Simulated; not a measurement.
# C2O2: geometry and frequencies at several levels

Aim: geometry and frequencies at several levels, for C2O2, with the cost of each level.

Computed with an electronic-structure code (the levels named in each step, unless a step's input says otherwise).

## Step 1: The starting structure

Bond lengths: C1–O2 1.128 Å, C3–O4 1.127 Å.

Structure file:

```xyz
4

C    -0.1305   -0.5911    1.2508
O     0.5513   -1.4815    1.1285
C    -0.5264    1.5773   -1.5200
O    -0.0582    0.7411   -0.9265
```

## Step 2: A rough first relaxation, PBE-D4/def2-SVP

File input.yaml:

```yaml
crystal:
  periodic: [false, false, false]
  atoms:
    - { symbol: C, position_ang: [-0.13054, -0.59108, 1.25084] }
    - { symbol: O, position_ang: [0.55131, -1.48149, 1.12853] }
    - { symbol: C, position_ang: [-0.52639, 1.57733, -1.51996] }
    - { symbol: O, position_ang: [-0.05815, 0.74112, -0.92651] }
basis:
  gaussian: { orbitals: def2-SVP }
hamiltonian:
  xc: pbe
  dispersion: d4
relax:
  f_tol: 0.03
  max_steps: 200
```

The run is started by

```bash
$ dft run input.yaml --threads 2 --pin off --max-ram 5120MiB --backend cpu --events-out ev --progress --plain --runs-dir out
```

Standard output, cut to the lines that bear on the results:

```text
Warning: RAYON_NUM_THREADS=2 ignored (pool sized by the plan → 2); use --threads N
[...]
Functional definition: PBE
[...]
602 factors; their error is unknown
[...]
mean field -6155.08235651 eV, -226.1951045369 hartree, gradient 1.5e-5 eV, S^2 0.000000; 0 other end points of the search recorded, 0 dependent functions left out
[...]
reference -6155.08237585 eV, -226.1951052478 hartree; 14, 14 occupied and 42, 42 virtual orbitals, 602 factors
relax step   1: F+E_penalty+E_count = -6155.12896646 eV  Δ(F+E_penalty+E_count) = +0.000e0 eV  max|allowed force component| = 1.390e0 eV/Å  Δτ_max = 0.0000 Å  (24 SCF iters, accepted)
[...]
602 factors; their error is unknown
[...]
mean field -6155.20971414 eV, -226.1997848438 hartree, gradient 1.2e-5 eV, S^2 0.000000; 1 other end points of the search recorded, 0 dependent functions left out
[...]
reference -6155.20973495 eV, -226.1997856086 hartree; 14, 14 occupied and 42, 42 virtual orbitals, 602 factors
Total energy: -6155.24840744 eV, -226.2012067962 hartree
Atom 0 at    -0.144155    -0.775953     1.552597 Å, force    -0.001669     0.002386    -0.000563 eV/Å
Atom 1 at     0.594602    -1.576280     1.210855 Å, force     0.001939    -0.001998    -0.000283 eV/Å
Atom 2 at    -0.569504     1.739780    -1.666005 Å, force    -0.001045     0.002667    -0.001373 eV/Å
Atom 3 at    -0.044713     0.858333    -1.164547 Å, force     0.000775    -0.003055     0.002219 eV/Å
Dipole moment:     0.071804    -0.086307    -0.004925 e Å
```

Run time: 4.3 s. Hardware: 2 threads of Oxide Virtual Turin-like (Zen 5), shared host; peak memory 0.11 GiB.

The steps of the relaxation:

```csv
step,energy from step 1 (eV),largest force component (eV/Å)
1,0.0000,1.3905
2,-0.0850,1.5420
3,-0.1188,0.1368
4,-0.1193,0.0348
5,-0.1192,0.1617
6,-0.1194,0.0031
```

Step 1 is the start. Step 5 was tried and not accepted.

Before: Bond lengths: C1–O2 1.128 Å, C3–O4 1.127 Å.

After: Bond lengths: C1–O2 1.142 Å, C3–O4 1.142 Å.

## Step 3: Relaxation, HF/STO-3G

File input.yaml:

```yaml
crystal:
  periodic: [false, false, false]
  atoms:
    - { symbol: C, position_ang: [-0.1441554, -0.77595298, 1.55259743] }
    - { symbol: O, position_ang: [0.59460164, -1.57627957, 1.21085451] }
    - { symbol: C, position_ang: [-0.56950353, 1.73977988, -1.66600458] }
    - { symbol: O, position_ang: [-0.04471271, 0.85833267, -1.16454736] }
basis:
  gaussian: { orbitals: STO-3G }
hamiltonian:
  xc: hf
relax:
  f_tol: 0.002
  max_steps: 150
```

The run is started by

```bash
$ dft run input.yaml --threads 2 --pin off --max-ram 5120MiB --backend cpu --events-out ev --progress --plain --runs-dir out
```

Standard output, cut to the lines that bear on the results:

```text
Warning: RAYON_NUM_THREADS=2 ignored (pool sized by the plan → 2); use --threads N
[...]
Functional definition: HF
[...]
289 factors; integrals over basis functions are off by at most 2.7e-6 eV
[...]
mean field -6053.20940230 eV, -222.4513425219 hartree, gradient 4.0e-5 eV, S^2 0.000000; 0 other end points of the search recorded, 0 dependent functions left out
[...]
reference -6053.20940230 eV, -222.4513425219 hartree; 14, 14 occupied and 6, 6 virtual orbitals, 289 factors
[...]
Total energy: -6053.21314835 eV, -222.4514801865 hartree
Atom 0 at    -0.153282    -0.757602     1.523552 Å, force     0.000008    -0.000036     0.000039 eV/Å
Atom 1 at     0.608341    -1.526591     1.148459 Å, force    -0.000009     0.000035    -0.000034 eV/Å
Atom 2 at    -0.495821     1.707227    -1.682384 Å, force     0.000030    -0.000022    -0.000021 eV/Å
Atom 3 at    -0.123009     0.822846    -1.056727 Å, force    -0.000029     0.000023     0.000016 eV/Å
Dipole moment:     0.023529    -0.029862    -0.001858 e Å
```

Wall time 2.8 s (2 threads of Oxide Virtual Turin-like (Zen 5), shared host); peak memory 0.083 GiB.

Step by step:

| step | E - E(step 1) (eV) | largest force component (eV/Å) |
| --- | --- | --- |
| 1 | 0.0000 | 0.4593 |
| 2 | 0.0242 | 1.5444 |
| 3 | -0.0020 | 0.3378 |
| 4 | 0.0049 | 0.9071 |
| 5 | -0.0032 | 0.2302 |
| 6 | -0.0036 | 0.0061 |
| 7 | -0.0036 | 0.0063 |
| 8 | -0.0037 | 0.0130 |
| 9 | -0.0037 | 0.0198 |
| 10 | -0.0037 | 0.0181 |
| 11 | -0.0037 | 0.0237 |
| 12 | -0.0037 | 0.0172 |
| 13 | -0.0037 | 0.0063 |
| 14 | -0.0037 | 0.0077 |
| 15 | -0.0037 | 0.0040 |
| 16 | -0.0037 | 0.0000 |

Step 1 is the start. Steps 2, 4 were tried and not accepted.

Before: Bond lengths: C1–O2 1.142 Å, C3–O4 1.142 Å.

After: Bond lengths: C1–O2 1.145 Å, C3–O4 1.146 Å.

## Step 4: Frequencies, HF/STO-3G

File input.yaml:

```yaml
crystal:
  periodic: [false, false, false]
  atoms:
    - { symbol: C, position_ang: [-0.15328177, -0.75760152, 1.52355223] }
    - { symbol: O, position_ang: [0.60834099, -1.52659142, 1.14845877] }
    - { symbol: C, position_ang: [-0.49582055, 1.7072269, -1.68238417] }
    - { symbol: O, position_ang: [-0.12300867, 0.82284605, -1.05672682] }
basis:
  gaussian: { orbitals: STO-3G }
hamiltonian:
  xc: hf
phonons: {}
```

The run is started by

```bash
$ dft run input.yaml --threads 2 --pin off --max-ram 5120MiB --backend cpu --events-out ev --progress --plain --runs-dir out
```

Standard output, cut to the lines that bear on the results:

```text
Warning: RAYON_NUM_THREADS=2 ignored (pool sized by the plan → 2); use --threads N
[...]
[... 1 set-up line as earlier in the session ...]
[...]
289 factors; integrals over basis functions are off by at most 4.4e-6 eV
[...]
mean field -6053.21314846 eV, -222.4514801906 hartree, gradient 4.3e-5 eV, S^2 0.000000; 0 other end points of the search recorded, 0 dependent functions left out
[...]
reference -6053.21314846 eV, -222.4514801906 hartree; 14, 14 occupied and 6, 6 virtual orbitals, 289 factors
[...]
Atom 0 at    -0.153282    -0.757602     1.523552 Å, force     0.000006    -0.000032     0.000039 eV/Å
Atom 1 at     0.608341    -1.526591     1.148459 Å, force    -0.000006     0.000031    -0.000034 eV/Å
Atom 2 at    -0.495821     1.707227    -1.682384 Å, force     0.000028    -0.000019    -0.000022 eV/Å
Atom 3 at    -0.123009     0.822846    -1.056727 Å, force    -0.000028     0.000020     0.000016 eV/Å
Dipole moment:     0.023529    -0.029861    -0.001858 e Å
Vibrations: 16.94 31.34 45.65 93.20 2460.12 2462.32 cm⁻¹, zero-point energy 0.316752 eV
```

Wall time 3.1 s (2 threads of Oxide Virtual Turin-like (Zen 5), shared host); peak memory 0.082 GiB.

Harmonic frequencies (cm⁻¹; negative: imaginary): 17, 31, 46, 93, 2460, 2462.

[end of part 1 of 4]
